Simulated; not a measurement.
The input, for the program:

```yaml
crystal:
  periodic: [false, false, false]
  atoms:
    - {symbol: Al, position_ang: [0.000000, 0.056555, -0.005397]}
    - {symbol: H, position_ang: [0.000000, 0.225597, -1.556595]}
    - {symbol: H, position_ang: [0.000000, 0.243107, 1.706468]}
    - {symbol: H, position_ang: [0.000000, -1.982617, -0.005397]}
basis:
  gaussian: {orbitals: cc-pVDZ}
total_charge: 1
magnetization: {spin_polarized: false, initial_magnetization: 1}
correlation: {method: fic_mrcisd_q, electrons: outside_noble_gas, active_space: {window: {electrons: 5, orbitals: 4}}}
accuracy: high
```

```sh
$ dft run in.yaml --threads 1 --pin off --events-out ev --progress --plain --max-ram 2393MiB
```

Log:

```
678 factors; integrals over basis functions are off by at most 3.1e-9 eV
mean field evaluation 1: about -6618.8571 eV, gradient 8.0e0 eV
mean field evaluation 2: about -6618.8564 eV, gradient 7.9e0 eV
mean field evaluation 4: about -6619.7932 eV, gradient 7.3e-1 eV
mean field evaluation 8: about -6619.7966 eV, gradient 9.3e-4 eV
mean field -6619.79662689 eV, -243.2730389788 hartree, gradient 1.1e-8 eV, S^2 0.750000; 0 other end points of the search recorded, 0 dependent functions left out
reference -6619.79662689 eV, -243.2730389788 hartree; 8, 7 occupied and 25, 26 virtual orbitals, 678 factors
state -6620.31764712 eV, -243.2921861192 hartree
contracted CI cycle   1: correlation 0.00000000 eV, 0.0000000000 hartree, residual 8.49e0 eV
contracted CI cycle   2: correlation -1.37816155 eV, -0.0506465026 hartree, residual 1.86e0 eV
contracted CI cycle   3: correlation -1.44183154 eV, -0.0529863319 hartree, residual 5.23e-1 eV
contracted CI cycle   4: correlation -1.44711576 eV, -0.0531805232 hartree, residual 1.50e-1 eV
contracted CI cycle   5: correlation -1.44754945 eV, -0.0531964610 hartree, residual 4.80e-2 eV
contracted CI cycle   6: correlation -1.44759293 eV, -0.0531980591 hartree, residual 1.29e-2 eV
...
contracted CI cycle   5: correlation -1.51204032 eV, -0.0555664569 hartree, residual 6.68e-2 eV
contracted CI cycle   6: correlation -1.51212648 eV, -0.0555696234 hartree, residual 1.80e-2 eV
contracted CI cycle   7: correlation -1.51213348 eV, -0.0555698805 hartree, residual 5.38e-3 eV
contracted CI cycle   8: correlation -1.51213406 eV, -0.0555699017 hartree, residual 1.60e-3 eV
contracted CI cycle   9: correlation -1.51213411 eV, -0.0555699035 hartree, residual 4.43e-4 eV
contracted CI cycle  10: correlation -1.51213411 eV, -0.0555699036 hartree, residual 1.61e-4 eV
contracted CI cycle  11: correlation -1.51213411 eV, -0.0555699037 hartree, residual 5.86e-5 eV
contracted CI cycle  12: correlation -1.51213411 eV, -0.0555699037 hartree, residual 1.77e-5 eV
contracted CI cycle  13: correlation -1.51213411 eV, -0.0555699037 hartree, residual 4.62e-6 eV
contracted CI cycle  14: correlation -1.51213411 eV, -0.0555699037 hartree, residual 1.41e-6 eV
state -6620.24125525 eV, -243.2893787698 hartree; corrected -6621.81604964 eV, -243.3472513962 hartree
state -6620.31764712 eV, -243.2921861192 hartree; corrected -6621.82008822 eV, -243.3473998112 hartree
Total energy: -6621.82008822 eV, -243.3473998112 hartree
```

Natural occupations: 1.9996 1.9588 1.0011 0.0406.

Ran on 1 thread of Arm Neoverse V1, shared host: 1.3 s wall, 0.16 GiB peak host memory.
